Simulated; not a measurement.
Input file:

```yaml
crystal:
  periodic: [false, false, false]
  atoms:
    - {symbol: Al, position_ang: [0.000000, 0.000000, 0.227313]}
    - {symbol: Al, position_ang: [0.000000, 0.000000, -2.449625]}
    - {symbol: H, position_ang: [0.000000, 0.000000, 2.222313]}
basis:
  gaussian: {orbitals: STO-3G}
correlation: {method: fic_mrcisd_q, electrons: valence, active_space: {window: {electrons: 3, orbitals: 3}}}
magnetization: {spin_polarized: true, initial_magnetization: 1}
```

```sh
$ dft run in.yaml --threads 1 --pin off --events-out ev --progress --plain --max-ram 2393MiB
```

Question: One thing in this input was set wrong on purpose, beside settings that are merely unusual. What is the gravest fault, and what does the program do?

Answer: Active space on unrestricted orbitals. How the run ends: refused.
```
Error: invalid value for `correlation.active_space`: it starts from restricted Hartree–Fock orbitals; set hamiltonian.xc: hf without magnetization.spin_polarized
```

The calculation behind this (3 atoms in its input) lasted 0.03 s of wall time on one thread of Intel Xeon Platinum 8488C. The host was shared with other jobs. The program was a development build.
